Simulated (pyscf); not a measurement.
Optimised with ωB97X-D3(BJ)/def2-SVP in PySCF.

### Question
For the gas-phase reaction H₂N–B(Cl)–Cl + H atom (H•) -> ammonia (NH₃) + [Cl–B–Cl]• (doublet surface; B–N broken, H–N formed), what barrier and reaction energy does ωB97M-D3(BJ)/def2-TZVP give, measured from the separated reactants?

### Answer
ΔE‡ = 16.9 kcal/mol, ΔE = +28.1 kcal/mol. Zero-point energy shifts the barrier by +2.6 kcal/mol. The saddle belongs to the first step, addition of H to N, with an imaginary mode of 1809i cm⁻¹. On the product side the descent ends in the bound radical H₃N–BCl₂, 29.6 kcal/mol under the separated products and 20.5 kcal/mol under the saddle at ωB97X-D3(BJ)/def2-TZVP. At ωB97M-D3(BJ) the saddle lies under the separated products, which points to a path from their complex (located at ωB97X-D3(BJ) alone), and parting the products costs more than the saddle. The B–N bond is lengthened but not broken in this adduct; breaking it is a second step. This is the saddle that the search found; another between the same sides may lie lower. The angle at the attacked N is 120°.
